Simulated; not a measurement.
`C=C/C=C/C` + H₂O → `C/C=C/O` + `C=C` at 700 K and 1 bar (formal hydrolysis of a C–C bond).

Program: an electronic-structure code. Geometries: PBE0-D4/def2-TZVP. ΔE: electronic, gas phase. CCSD(T)/CBS adds triple-zeta CCSD(T) − MP2 to the extrapolated MP2 energy (def2 sets, frozen cores). This one scheme is used for every species. Double bonds are as drawn, so ΔE can hold a change between cis and trans. One conformer a species, not always the lowest.

```
    species  CCSD(T)/CBS energy (Eh)  H − E (kJ/mol)  S (J/(mol·K))
`C=C/C=C/C`               -195.04287           374.0          433.2
        H₂O                -76.37941            80.5          218.4
  `C/C=C/O`               -192.91632           284.2          381.1
      `C=C`                -78.48111           168.9          268.4
```

H − E and S are ideal-gas, rigid-rotor, harmonic terms from PBE0-D4/def2-TZVP, for one conformer and one mirror image of each species. 1 Eh = 2625.50 kJ/mol, R = 8.31446 J/(mol·K).

Question: By hand: ΔE, ΔH, ΔS and ΔG.

Answer: ΔE = (-192.91632) + (-78.48111) − (-195.04287) − (-76.37941) = 0.02485 Eh = 65.2 kJ/mol. Δ(H − E) = 284.2 + 168.9 − 374.0 − 80.5 = -1.4, so ΔH = 63.8 kJ/mol. ΔS = 381.1 + 268.4 − 433.2 − 218.4 = -2.1 J/(mol·K). ΔG = 63.8 − 700 × (-2.1)/1000 = 65.3 kJ/mol.

Question: By hand: the equilibrium constant, and the temperature at which ΔG would vanish if ΔH and ΔS stayed fixed.

Answer: log₁₀ K = −ΔG/(RT ln 10) = -4.9. ΔH and −TΔS have one sign here, so there is no such temperature. One of them is within its doubt of zero, so this could turn.

The number of gas molecules stays the same, so ΔS is small and ΔH decides. A doubt of 5 kJ/mol in ΔE shifts log₁₀ K by 0.4 here. Other conformers and mirror images would add mixing entropy, several J/(mol·K) or more a flexible species. These are equilibria of isolated gas molecules and say nothing of rates. Largest T1 diagnostic: 0.011 (customary marks: 0.02 for closed shells, 0.045 for open ones).

Wall-clock times of runs on species here (3 to 13 atoms): PBE0-D4/def2-TZVP relaxation (4 runs), 0.8 to 23 s each; PBE0-D4/def2-TZVP vibrational analysis (4 runs), 0.8 s to 2.5 min each. They ran on 2 to 4 threads of various AMD EPYC, Arm Neoverse and Intel Xeon processors (where recorded). Some hosts were shared with other jobs. The program was a development build.
